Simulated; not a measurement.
Ideal-gas functions of dichlorosilane (DCS), Cl2H2Si at 800 K and 1 bar, from a frequency run at PBE0-D4/def2-TZVP.

Molar mass 101.01 g/mol, point group C2v (symmetry number 2), electronic degeneracy 1, moments of inertia 35.92, 201.382, 231.217 u Å². Harmonic wavenumbers (cm⁻¹, unscaled): 185, 529, 592, 594, 707, 870, 950, 2268, 2283.

Use S(trans) = R[1.5 ln M + 2.5 ln T − 1.1517]; rotational temperatures θ = 24.2544 K / I; S(rot) = R[ln(√π/σ · √(T³/θAθBθC)) + 1.5]; for each mode x = 1.438777 ν̃/T, S = R[x/(eˣ − 1) − ln(1 − e⁻ˣ)] and H = RT x/(eˣ − 1); 1 cm⁻¹ = 0.0119627 kJ/mol; R = 8.31446 J/(mol·K).

By hand: the entropy, in J/(mol·K).

Translation 186.9. Rotation: θ = 0.6752, 0.1204, 0.1049 K, giving 114.6. Vibration, mode by mode: 17.50, 9.04, 8.18, 8.15, 6.86, 5.39, 4.80, 0.73, 0.71, in all 61.3. Electronic 0.0. Sum 362.8 J/(mol·K).

By hand: H − E and G − E in kJ/mol, counted from the electronic energy.

Zero-point energy ½ × 8978 × 0.0119627 = 53.7; thermal vibration 26.5; translation, rotation and pV give 4 RT = 26.6. H − E = 106.8 kJ/mol, and G − E = 106.8 − 800 × 362.8/1000 = -183.4 kJ/mol.

Vibration gives 17 % of the entropy.

Wall times of runs on this molecule (5 atoms): PBE0-D4/def2-TZVP relaxation, 9 s; PBE0-D4/def2-TZVP vibrational analysis, 25 s. They ran on 2 threads (processor not recorded). The program was a development build.
